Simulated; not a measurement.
Species: C₅H₉O, net charge 0, doublet state. It need not be the lowest isomer of its formula. SMILES: [CH](CC)CC=O
Geometry from a B3LYP-D3(BJ)/def2-TZVP optimisation:
```
C
H 1 1.0833
C 1 1.4817 2 118.75
H 3 1.0959 1 112.29 2 -16.66
H 3 1.1031 4 104.89 1 121.59
C 1 1.4876 2 118.45 3 173.88
H 6 1.0934 1 109.84 2 -174.83
H 6 1.0997 7 106.15 1 118.58
C 3 1.5209 4 106.44 5 110.33
O 9 1.2013 3 125.73 4 127.87
H 9 1.1124 10 120.57 3 -179.14
C 6 1.5360 7 109.40 8 116.73
H 12 1.0895 6 110.30 7 61.78
H 12 1.0919 13 108.75 6 121.72
H 12 1.0921 13 108.24 14 116.98
```
Charge 0, spin multiplicity 2.


Wanted: enthalpy of formation at 298 K (from the atomisation energy, B3LYP-D3(BJ)/def2-TZVP harmonic zero-point and thermal terms from the program, and the atoms' enthalpies of formation in the G2/97 table; no spin-orbit terms, and no core term in the frozen-core levels), in eV. Valence correlation only, unless marked. Open shells are spin-unrestricted. No spin-orbit coupling. Non-relativistic. The coupled-cluster limit lacks core correlation, which all-electron functionals hold. CBS marks a two-point X^-3 extrapolation of the correlation energy; Hartree-Fock from the larger set. [CCSD(T)-MP2]/basis is that difference in the basis named.

```
level             program  enthalpy of formation at 298 K (eV)
----------------  -------  -----------------------------------
SVWN5/def2-TZVPD  unnamed                                -9.50
PBE0/STO-3G       unnamed                               -10.89
```

Q: Predict the RI-MP2/CBS(cc-pVTZ,cc-pVQZ)+[CCSD(T)-MP2]/cc-pVTZ result.

A: -0.22 eV, so PBE0/STO-3G differs from it by -10.67 eV.
